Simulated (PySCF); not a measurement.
Dipole moment and polarisability of `O=[P@H]1C=C1F`

C2H2FOP.
Structure used (GFN2-xTB), in Å, numbered top down from 1:
```
atom  x, y, z in Å
O1     1.7812   -0.3398   -1.2750
P2     0.9626   -0.1162   -0.0921
C3    -0.5991    0.7945   -0.0151
C4    -0.7713   -0.5277    0.1137
F5    -1.7940   -1.3572    0.2021
H6     1.6148   -0.1327    1.1288
H7    -1.1909    1.6840   -0.0895
```

Level: CAM-B3LYP/def2-SVPD (PySCF), static field, nuclei fixed, core orbitals frozen in the response. The polarisability tensor in these axes (au):

```
x   56.00 -0.42 -3.62
y   -0.42 44.83 -0.27
z   -3.62 -0.27 39.89
```

Task: Diagonalise the tensor; give its mean and Δα, where Δα² is half the sum of the squared differences of the eigenvalues.

Result: Principal values 39.09, 44.84 and 56.79 au; mean 46.91 au = 6.95 Å³ = 7.73 × 10⁻⁴⁰ C²·m²/J; Δα = 15.64 au (33 % of the mean).

Task: What is the dipole moment, and where does it point?

Result: (-1.43, 1.65, 2.84) D, 3.58 D in size, pointing from the negative to the positive side. Measured along this direction, the outermost atoms are O1 at the negative end and H7 at the positive end.

Task: In TDDFT the mean static polarisability is Σ f/ω² over all singlet excitations (ω in hartree). How much of it do the 8 lowest give? Their energies (eV) and oscillator strengths: 5.95, 0.0035; 6.59, 0.0024; 6.87, 0.0149; 7.01, 0.0209; 7.19, 0.0200; 7.43, 0.0308; 7.68, 0.0246; 7.80, 0.0808.

Result: They add up to 2.66 au, 5.7 % of the 46.91 au; the largest single term is 0.98 au, from the state at 7.80 eV. Terms in order: 0.07, 0.04, 0.23, 0.32, 0.29, 0.41, 0.31, 0.98 au. Higher excitations give the rest. The strengths listed sum to 0.198.

Task: What would n − 1 = 2πNα be for an ideal gas of these molecules at 298.15 K and 1 atm, electronic part alone?

Result: N = p/kT = 2.4615 × 10¹⁹ cm⁻³, so n − 1 = 2π × N × 6.95 × 10⁻²⁴ cm³ = 1075 × 10⁻⁶ at long wavelengths, for an ideal gas.

Task: What depolarisation ratio follows for Rayleigh scattering of linearly polarised light, taking the static tensor?

Result: ρ = 3Δα²/(45ᾱ² + 4Δα²) = 733.9/(99005 + 978.5) = 0.00734.

Task: What are the principal values of the traceless quadrupole moment, Θ = ½Σq(3rr − r²1), about the centre of nuclear charge?

Result: -12.23, 4.26, 7.97 D·Å. The values depend on the origin, since the dipole doesn't vanish. The electronic extent ⟨r²⟩ about the same centre is 485 bohr², a root-mean-square distance of 1.72 Å for the 46 electrons.

Geometry: GFN2-xTB; no solvent, vibrations or thermal averaging.

Time and hardware: the TDDFT CAM-B3LYP/def2-SVPD run behind this (7 atoms in its input) took 7.8 s of wall time on one thread of Arm Neoverse V2, with a peak memory of 0.53 GiB. The host was shared with other jobs.
